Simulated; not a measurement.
Consider the formal hydrolysis of a C–N bond: `NC1(F)C=C1` + H₂O → `OC1(F)C=C1` + NH₃.

Calculated with an electronic-structure code (gas phase, PBE0-D4/def2-TZVP geometries, no zero-point term in ΔE). CBS: MP2 limit from def2 TZ/QZ plus the TZ coupled-cluster correction, frozen cores. This one scheme is used for every species. Functionals use def2-TZVPP. B3LYP here is the variant with VWN-RPA as its local correlation; programs differ in this. HSE06 is defined as in plane-wave codes. One conformer a species, not always the lowest.

```
             level  ΔE (kJ/mol)  difference from CCSD(T)/CBS
       LDA (SPW92)          7.2                         -4.7
            PBE-D4          7.6                         -4.3
         revPBE-D4          9.8                         -2.1
           BLYP-D4          7.6                         -4.3
         r2SCAN-D4          5.0                         -6.9
            B97M-V          2.8                         -9.1
           PBE0-D4          8.2                         -3.7
          B3LYP-D4          7.6                         -4.3
        r2SCANh-D4          5.6                         -6.3
        r2SCAN0-D4          6.4                         -5.5
          HSE06-D4          8.1                         -3.8
          BHLYP-D4          6.9                         -5.0
      CAM-B3LYP-D4          6.8                         -5.1
           ωB97X-V          6.9                         -5.0
            B2PLYP          7.5                         -4.4
          PBE-QIDH          9.3                         -2.6
               PBE          6.0                         -5.9
            revPBE          5.2                         -6.7
              BLYP          4.1                         -7.8
            r2SCAN          4.6                         -7.3
             B3LYP          5.1                         -6.8
           r2SCANh          5.1                         -6.8
           r2SCAN0          5.9                         -6.0
             HSE06          6.8                         -5.1
         CAM-B3LYP          5.4                         -6.5
           LC-ωPBE          8.4                         -3.5
RPA@PBE/def2-TZVPP          8.6                         -3.3
       HF/def2-SVP          1.4                        -10.5
      MP2/def2-SVP          8.4                         -3.5
     CCSD/def2-SVP          6.2                         -5.7
  CCSD(T)/def2-SVP          6.0                         -5.9
     HF/def2-TZVPP          2.1                         -9.8
SCS-MP2/def2-TZVPP         10.4                         -1.5
   CCSD/def2-TZVPP          8.9                         -3.0
CCSD(T)/def2-TZVPP          9.3                         -2.6
    MP2/def2-QZVPP         14.3                          2.4
SCS-MP2/def2-QZVPP         11.9                          0.0
      HF/CBS(def2)          2.3                         -9.6
     MP2/CBS(def2)         15.4                          3.5
    CCSD/CBS(def2)         11.5                         -0.4
       CCSD(T)/CBS         11.9                            0
```

Largest T1 diagnostic among the species: 0.011.

Leaving LDA and LC-ωPBE aside and taking each functional with its dispersion term where it has one, the values spread over 7.1 kJ/mol, from B97M-V to revPBE-D4. In def2-TZVPP, CCSD(T) changes the Hartree–Fock value by +7.2 kJ/mol (the triples alone add +0.4 kJ/mol) and MP2 changes it by +10.6 kJ/mol.

CCSD(T)/CBS has its own doubt, a few kJ/mol and more with outer-core shells, so smaller differences from it don't rank the levels.

Wall-clock times of runs on species here (3 to 9 atoms): revPBE-D4/def2-TZVPP single point (4 runs), 0.2 to 2.4 s each; CAM-B3LYP-D4/def2-TZVPP single point (4 runs), 0.25 to 3.7 s each; B3LYP-D4/def2-TZVPP single point (4 runs), 0.25 to 4.9 s each; r2SCAN-D4/def2-TZVPP single point (4 runs), 0.45 to 6 s each; CCSD(T)/def2-QZVPP single point (2 runs), 1.4 to 10 s each; PBE0-D4/def2-TZVP vibrational analysis (4 runs), 0.8 s to 2.5 min each. They ran on 2 threads of various AMD EPYC and Arm Neoverse processors (where recorded). Some hosts were shared, and the program was a development build.
